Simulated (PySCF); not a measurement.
The vertical singlet excitations below were computed for one of the candidates. Computed with TDDFT CAM-B3LYP/def2-SVPD, vertical, gas phase, core orbitals frozen in the response (PySCF 2.14.0, density-fitted response routines). Geometries: PBE0-D3(BJ)/def2-SVP, one conformer each.

```csv
state,E (eV),f
S1,6.72,0.127
S2,7.01,0.029
S3,7.25,0.290
S4,7.51,0.0051
S5,7.70,0.013
S6,8.14,0.054
```

Question: Which candidate is it? All have the formula C4H8O.
A. `CC(C)C=O`
B. `COC1CC1`
C. `OCC1CC1`
D. `C/C=C\CO`

Answer: D. Its S1 lies at 6.72 eV; the nearest of the others has S1 at 7.16 eV. S1 is HOMO→LUMO (66%), HOMO-1→LUMO (26%). Löwdin shares by element: HOMO carbon 71% or more, oxygen 10% (atoms not listed hold the other 20%); LUMO carbon 38% or more, oxygen 19%, hydrogen 10% or more (atoms not listed hold the other 33%). At the same level the other candidates give, for their lowest levels:
- `COC1CC1`: 7.19 eV (f 0.015); 7.69 eV (f 0.011); 7.86 eV (f 0.022); 8.07 eV (f 0.016); 8.19 eV (f 0.008); T1 7.04 eV; HOMO -8.69, LUMO 1.50 eV
- `OCC1CC1`: 7.16 eV (f 0.009); 8.11 eV (f 0.008); 8.17 eV (f 0.007); 8.31 eV (f 0.030); 8.41 eV (f 0.013); T1 6.85 eV; HOMO -9.32, LUMO 1.33 eV
- `CC(C)C=O`: 4.32 eV (f 0.000); 7.26 eV (f 0.018); 8.14 eV (f 0.033); 8.17 eV (f 0.057); 8.27 eV (f 0.016); T1 3.73 eV; HOMO -8.91, LUMO 0.40 eV

Shape of the structure used: `[CH3:1]/[CH:2]=[CH:3]\[CH2:4][OH:5]`: C2–C3–C4–O5 -128°, H–O5–C4–C3 56°.
Triplets come from the Tamm–Dancoff approximation.

Timing: 4 timed runs behind this (TDDFT CAM-B3LYP/def2-SVPD; inputs of 13 atoms) needed 36 s to 2.1 min of wall time each, on one thread of Arm Neoverse N1 (where recorded). Some hosts were shared, so the times are rough.
